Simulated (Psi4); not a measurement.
# U-wB97X-D/aug-pcseg-0 (density fitting) run of B2NH4 (SMILES B[N]B)

Aim: the electrostatic solvation energy at fixed shape (IEF-PCM, chloroform) of B2NH4 at U-wB97X-D/aug-pcseg-0 (density fitting), from 2 runs. Input form: a Python script.

Program for the calculation: Psi4 1.11.

1 further run of the same task is left out (set aside as unsound or not needed).

## (1) The molecule

B2NH4: 7 atoms, total charge 0, spin state doublet. As SMILES, `B[N]B`. The coordinates come from a PBE0-D4/def2-TZVP relaxation.

Bond lengths: B1–N2 1.364 Å, N2–B3 1.364 Å, B1–H4 1.203 Å, B1–H5 1.203 Å, B3–H6 1.203 Å, B3–H7 1.203 Å. Angles: B1–N2–B3 179.5°, N2–B1–H4 120.0°, N2–B1–H5 119.8°, N2–B3–H6 119.8°, N2–B3–H7 120.0°, H4–B1–H5 120.2°, H6–B3–H7 120.2°.

## (2) The charge distribution at U-wB97X-D/aug-pcseg-0 (density fitting)

b2h4n.xyz reads:

```xyz
7
B2H4N
B     -1.116900     0.208400    -0.746200
N      0.009000    -0.016800    -0.009000
B      1.134500    -0.230000     0.732300
H     -1.409700    -0.541000    -1.640600
H     -1.814200     1.157300    -0.499400
H      1.422300     0.533400     1.616700
H      1.836300    -1.179100     0.500500
```

run.py reads:

```python
import psi4

psi4.set_memory(1600000000)
psi4.set_num_threads(1)
psi4.set_output_file('output.dat', False)

with open('b2h4n.xyz') as f:
    atoms = ''.join(f.readlines()[2:])
m = psi4.geometry('0 2\n' + atoms + 'symmetry c1')

psi4.set_options(dict(reference='uks', scf_type='df'))

e_tot, wfn = psi4.energy("wb97x-d/aug-pcseg-0", return_wfn=True)
psi4.oeprop(wfn, "NO_OCCUPATIONS", "MBIS_CHARGES")
print(f'total energy {e_tot:.8f} hartree = {e_tot * 27.211386:.5f} eV')
```

The run is started by

```
$ python run.py
```

output.dat:

```text
Psi4 1.11 release

   => Loading Basis Set <=

    Name: AUG-PCSEG-0
    Role: ORBITAL
    Keyword: BASIS

   => WB97X-D: Empirical Dispersion <=

    Chai and Head-Gordon Dispersion Correction

        s6 =       1.000000

         ---------------------------------------------------------
                                   SCF
                              UKS Reference
                        1 Threads,   1525 MiB Core
         ---------------------------------------------------------

  ==> Geometry <==

    Molecular point group: c1
    Full point group: C1

    Geometry (in Angstrom), charge = 0, multiplicity = 2:

       Center              X                  Y                   Z               Mass
    ------------   -----------------  -----------------  -----------------  -----------------
         B           -1.125757341601     0.220950442791    -0.738659103301    11.009305360000
         N            0.000142658399    -0.004249557209    -0.001459103301    14.003074004430
         B            1.125642658399    -0.217449557209     0.739840896699    11.009305360000
         H           -1.418557341601    -0.528449557209    -1.633059103301     1.007825032230
         H           -1.823057341601     1.169850442791    -0.491859103301     1.007825032230
         H            1.413442658399     0.545950442791     1.624240896699     1.007825032230
         H            1.827442658399    -1.166549557209     0.508040896699     1.007825032230

  Running in c1 symmetry.

  Rotational constants: A =      3.84487  B =      0.29811  C =      0.27666 [cm^-1]
  Rotational constants: A = 115266.30586  B =   8937.04642  C =   8294.01759 [MHz]
  Nuclear repulsion =   51.503670153265951

  Charge       = 0
  Multiplicity = 2
  Electrons    = 21
  Nalpha       = 11
  Nbeta        = 10

  ==> Algorithm <==

  SCF Algorithm Type is DF.
  DIIS enabled.
  MOM disabled.
  Fractional occupation disabled.
  Guess Type is SAD.
  Energy threshold   = 1.00e-06
  Density threshold  = 1.00e-06
  Integral threshold = 1.00e-12

  ==> Primary Basis <==

  Basis Set: AUG-PCSEG-0
    Blend: AUG-PCSEG-0
    Number of shells: 33
    Number of basis functions: 51
    Number of Cartesian functions: 51
    Spherical Harmonics?: true
    Max angular momentum: 1

  ==> DFT Potential <==

   => LibXC <=

    Version 7.1.2

   => Composite Functional: WB97X-D <=

    wB97X-D Hyb-GGA Exchange-Correlation Functional

    Deriv               =              1
    GGA                 =           TRUE
    Meta                =          FALSE

    Exchange Hybrid     =           TRUE
    MP2 Hybrid          =          FALSE

   => Exchange-Correlation Functionals <=

    1.0000   wB97X-D range-separated functional

   => Exact (HF) Exchange <=

    0.7780            HF,LR [omega = 0.2000]
    0.2220               HF

   => LibXC Density Thresholds  <==

    XC_HYB_GGA_XC_WB97X_D:  1.00E-14

   => Molecular Quadrature <=

    Radial Scheme          =       TREUTLER
    Pruning Scheme         =           NONE
    Nuclear Scheme         =       TREUTLER

    Blocking Scheme        =         OCTREE
    BS radius alpha        =              1
    Pruning alpha          =              1
    Radial Points          =             75
    Spherical Points       =            302
    Total Points           =         153356
    Total Blocks           =           1210
    Max Points             =            256
    Max Functions          =             51
    Weights Tolerance      =       1.00E-15

   => Loading Basis Set <=

    Name: (AUG-PCSEG-0 AUX)
    Role: JKFIT
    Keyword: DF_BASIS_SCF

  ==> Integral Setup <==

  DFHelper Memory: AOs need 0.019 GiB; user supplied 0.907 GiB.
  SCF_SUBTYPE=INCORE selected. In-core MEM_DF algorithm will be used.
  Using in-core AOs.

  ==> MemDFJK: Density-Fitted J/K Matrices <==

    J tasked:                   Yes
    K tasked:                   Yes
    wK tasked:                  Yes
    Omega:                2.000E-01
    Memory [MiB]:               929
    Algorithm:                 Core
    Schwarz Cutoff:           1E-12
    Mask sparsity (%):       0.0769
    Fitting Condition:        1E-10

   => Auxiliary Basis Set <=

  Basis Set: (AUG-PCSEG-0 AUX)
    Blend: DEF2-UNIVERSAL-JKFIT
    Number of shells: 99
    Number of basis functions: 299
    Number of Cartesian functions: 351
    Spherical Harmonics?: true
    Max angular momentum: 4

  Cached 100.0% of DFT collocation blocks in 0.210 [GiB].

  Minimum eigenvalue in the overlap matrix is 2.8949621629E-04.
  Reciprocal condition number of the overlap matrix is 3.4270781707E-05.
    Using symmetric orthogonalization.

  ==> Pre-Iterations <==

  SCF Guess: Superposition of Atomic Densities via on-the-fly atomic UHF (no occupation information).

   -------------------------
    Irrep   Nso     Nmo
   -------------------------
     A         51      51
   -------------------------
    Total      51      51
   -------------------------

  ==> Iterations <==

                           Total Energy        Delta E     RMS |[F,P]|

   @DF-UKS iter SAD:  -105.48211337884079   -1.05482e+02   0.00000e+00
   @DF-UKS iter   1:  -106.33175992522897   -8.49647e-01   1.30996e-02 ADIIS/DIIS
   @DF-UKS iter   2:  -106.27331625833577    5.84437e-02   1.47040e-02 ADIIS/DIIS
   @DF-UKS iter   3:  -106.54132589068954   -2.68010e-01   7.61618e-04 ADIIS/DIIS
   @DF-UKS iter   4:  -106.54384987369352   -2.52398e-03   3.68934e-04 ADIIS/DIIS
   @DF-UKS iter   5:  -106.54449562954692   -6.45756e-04   1.38984e-04 ADIIS/DIIS
   @DF-UKS iter   6:  -106.54463526874446   -1.39639e-04   2.47872e-05 DIIS
   @DF-UKS iter   7:  -106.54463862760042   -3.35886e-06   6.43746e-06 DIIS
   @DF-UKS iter   8:  -106.54463886371741   -2.36117e-07   1.26108e-06 DIIS
   @DF-UKS iter   9:  -106.54463887420009   -1.04827e-08   2.92385e-07 DIIS
  Energy and wave function converged.

  ==> Post-Iterations <==

   Electrons on quadrature grid:
      Nalpha   =   11.0000060570 ; deviation = 6.057e-06
      Nbeta    =   10.0000089910 ; deviation = 8.991e-06
      Ntotal   =   21.0000150479 ; deviation = 1.505e-05

   @Spin Contamination Metric:   6.347309918E-03
   @S^2 Expected:                7.500000000E-01
   @S^2 Observed:                7.563473099E-01
   @S   Expected:                5.000000000E-01
   @S   Observed:                5.000000000E-01

    Orbital Energies [Eh]
    ---------------------

    Alpha Occupied:

       1A    -14.480666     2A     -6.885304     3A     -6.885202
       4A     -0.976958     5A     -0.686631     6A     -0.551770
       7A     -0.535326     8A     -0.510443     9A     -0.451854
      10A     -0.445077    11A     -0.335433

    Alpha Virtual:

      12A      0.001383    13A      0.055211    14A      0.061201
      15A      0.072963    16A      0.076180    17A      0.084721
      18A      0.100525    19A      0.104018    20A      0.118052
      21A      0.125663    22A      0.132728    23A      0.134707
      24A      0.157568    25A      0.171927    26A      0.234531
      27A      0.270169    28A      0.270700    29A      0.277704
      30A      0.278171    31A      0.315906    32A      0.319614
      33A      0.347830    34A      0.375944    35A      0.429627
      36A      0.555938    37A      0.667413    38A      0.671901
      39A      0.680736    40A      0.681748    41A      0.691744
      42A      0.826566    43A      0.971396    44A      0.984898
      45A      1.004428    46A      1.006897    47A      1.122750
      48A      1.241533    49A      1.397263    50A      1.546429
      51A      2.008919

    Beta Occupied:

       1A    -14.466015     2A     -6.886461     3A     -6.886359
       4A     -0.931990     5A     -0.676274     6A     -0.537932
       7A     -0.497128     8A     -0.489043     9A     -0.432007
      10A     -0.425869

    Beta Virtual:

      11A     -0.054256    12A     -0.002338    13A      0.058940
      14A      0.063040    15A      0.076220    16A      0.081216
      17A      0.087607    18A      0.104379    19A      0.110189
      20A      0.119451    21A      0.131055    22A      0.135011
      23A      0.143970    24A      0.162315    25A      0.177286
      26A      0.237164    27A      0.275141    28A      0.277837
      29A      0.281278    30A      0.281404    31A      0.323535
      32A      0.323834    33A      0.355197    34A      0.402806
      35A      0.432570    36A      0.557422    37A      0.672790
      38A      0.673503    39A      0.678326    40A      0.684130
      41A      0.689618    42A      0.826434    43A      0.983660
      44A      0.997027    45A      1.013730    46A      1.024198
      47A      1.129472    48A      1.263359    49A      1.415178
      50A      1.605022    51A      2.020779

    Final Occupation by Irrep:
              A
    DOCC [    10 ]
    SOCC [     1 ]
    NA   [    11 ]
    NB   [    10 ]

  @DF-UKS Final Energy:  -106.54463887420009

   => Energetics <=

    Nuclear Repulsion Energy =             51.5036701532659507
    One-Electron Energy =                -243.5898292085193759
    Two-Electron Energy =                  96.6686225472154348
    DFT Exchange-Correlation Energy =     -11.1257660978979498
    Empirical Dispersion Energy =          -0.0013362682641347
    VV10 Nonlocal Energy =                  0.0000000000000000
    Total Energy =                       -106.5446388742000892

  UHF NO Occupations:
  HONO-2 :    9  A 1.9990529
  HONO-1 :   10  A 1.9989539
  HONO-0 :   11  A 1.0000000
  LUNO+0 :   12  A 0.0010461
  LUNO+1 :   13  A 0.0009471
  LUNO+2 :   14  A 0.0004030
  LUNO+3 :   15  A 0.0003550

Computation Completed

Properties will be evaluated at   0.000000,   0.000000,   0.000000 [a0]

Properties computed using the SCF density matrix

 Multipole Moments:

 ------------------------------------------------------------------------------------
     Multipole            Electronic (a.u.)      Nuclear  (a.u.)        Total (a.u.)
 ------------------------------------------------------------------------------------

 L = 1.  Multiply by 2.5417464519 to convert [e a0] to [Debye]
 Dipole X            :          0.0006983           -0.0005748            0.0001235
 Dipole Y            :         -0.0139375            0.0161747            0.0022373
 Dipole Z            :         -0.0053830            0.0057804            0.0003973
 Magnitude           :                                                    0.0022756

 ------------------------------------------------------------------------------------

	total time  =          4 seconds =       0.07 minutes

Properties will be evaluated at   0.000000,   0.000000,   0.000000 [a0]
OEProp: No title given, name of density matrix used for the following properties is 'SCF alpha density'
  ==> Computing MBIS Charges <==

  Electron Count from Grid (Expected Number): 21.00002 (21.00000)
  Difference:  0.00002

  MBIS Charges: (a.u.)
   Center  Symbol  Z      Pop.       Charge
      1       B    5    4.352939    0.647061
      2       N    7    7.674170   -0.674170
      3       B    5    4.352949    0.647051
      4       H    1    1.155003   -0.155003
      5       H    1    1.154977   -0.154977
      6       H    1    1.154979   -0.154979
      7       H    1    1.154999   -0.154999

  MBIS Dipoles: [e a0]
   Center  Symbol  Z        X           Y           Z
      1       B    5    0.073265   -0.014841    0.047981
      2       N    7    0.000237   -0.001127   -0.000706
      3       B    5   -0.073287    0.013677   -0.048270
      4       H    1   -0.015318   -0.069190   -0.072954
      5       H    1   -0.051431    0.082604    0.029203
      6       H    1    0.014855    0.070308    0.071816
      7       H    1    0.051942   -0.082872   -0.027862

  MBIS Quadrupoles: [e a0^2]
   Center  Symbol  Z      XX        XY        XZ        YY        YZ        ZZ
      1       B    5   -3.3091    0.1121   -0.1522   -3.2474   -0.1151   -3.2340
      2       N    7   -5.2040   -0.0106   -0.1251   -4.9028    0.1292   -5.0553
      3       B    5   -3.3093    0.1103   -0.1532   -3.2496   -0.1151   -3.2316
      4       H    1   -0.8649    0.0092    0.0061   -0.8696    0.0017   -0.8562
      5       H    1   -0.8572   -0.0082   -0.0023   -0.8631   -0.0070   -0.8709
      6       H    1   -0.8652    0.0092    0.0060   -0.8697    0.0018   -0.8565
      7       H    1   -0.8568   -0.0082   -0.0023   -0.8631   -0.0071   -0.8706

  MBIS Octupoles: [e a0^3]
   Center  Symbol  Z      XXX       XXY       XXZ       XYY       XYZ       XZZ       YYY       YYZ       YZZ       ZZZ
      1       B    5    0.1839   -0.0361    0.0158    0.1211    0.0311    0.0695   -0.0709    0.0619    0.0303    0.1655
      2       N    7    0.0001   -0.0017   -0.0010    0.0007   -0.0003    0.0005   -0.0043   -0.0023   -0.0018   -0.0011
      3       B    5   -0.1831    0.0351   -0.0168   -0.1217   -0.0304   -0.0682    0.0654   -0.0632   -0.0318   -0.1677
      4       H    1    0.0159   -0.0367   -0.0311    0.0309    0.0011   -0.0128   -0.0910   -0.0304   -0.0340   -0.0513
      5       H    1   -0.0332    0.0399    0.0046   -0.0143    0.0098    0.0045    0.0806    0.0382    0.0430    0.0635
      6       H    1   -0.0167    0.0374    0.0303   -0.0312   -0.0004    0.0128    0.0919    0.0298    0.0339    0.0495
      7       H    1    0.0340   -0.0399   -0.0037    0.0142   -0.0098   -0.0037   -0.0823   -0.0383   -0.0429   -0.0617

  MBIS Radial Moments:
   Center  Symbol  Z      [a0^2]      [a0^3]      [a0^4]
      1       B    5    9.790535   26.028973   85.013714
      2       N    7   15.162099   33.838871   90.861911
      3       B    5    9.790530   26.028926   85.013559
      4       H    1    2.590698    5.552778   14.327375
      5       H    1    2.591299    5.555052   14.336609
      6       H    1    2.591541    5.555837   14.339337
      7       H    1    2.590473    5.552066   14.324950

  MBIS Valence Widths: [a0]
   Center  Symbol  Z     Width
      1       B    5    0.554810
      2       N    7    0.460986
      3       B    5    0.554808
      4       H    1    0.435279
      5       H    1    0.435328
      6       H    1    0.435348
      7       H    1    0.435261

  MBIS Valence Charges: (a.u.)
   Center  Symbol  Z     Charge
      1       B    5   -2.652480
      2       N    7   -6.021547
      3       B    5   -2.652493
      4       H    1   -1.155003
      5       H    1   -1.154977
      6       H    1   -1.154979
      7       H    1   -1.154999
  Natural Orbital Occupations:

  Alpha Occupations:
  HONO-2 :    9  A    1.000
  HONO-1 :   10  A    1.000
  HONO-0 :   11  A    1.000
  LUNO+0 :   12  A    0.000
  LUNO+1 :   13  A    0.000
  LUNO+2 :   14  A    0.000
  LUNO+3 :   15  A    0.000

  Beta Occupations:
  HONO-2 :    8  A    1.000
  HONO-1 :    9  A    1.000
  HONO-0 :   10  A    1.000
  LUNO+0 :   11  A    0.000
  LUNO+1 :   12  A    0.000
  LUNO+2 :   13  A    0.000
  LUNO+3 :   14  A    0.000

  Total Occupations:
  HONO-2 :    8  A    2.000
  HONO-1 :    9  A    2.000
  HONO-0 :   10  A    2.000
  LUNO+0 :   11  A    1.000
  LUNO+1 :   12  A    0.000
  LUNO+2 :   13  A    0.000
  LUNO+3 :   14  A    0.000
```

The script printed:

```text
total energy -106.54463887 hartree = -2899.22729 eV
```

It took 9.6 s on 1 thread of Intel Xeon Platinum 8559C (Emerald Rapids), shared host; peak memory 0.43 GiB.

Atomic charges (e):

```csv
atom,MBIS
B1,+0.647
N2,-0.674
B3,+0.647
H4,-0.155
H5,-0.155
H6,-0.155
H7,-0.155
```

(Continued in part 2 of 2.)
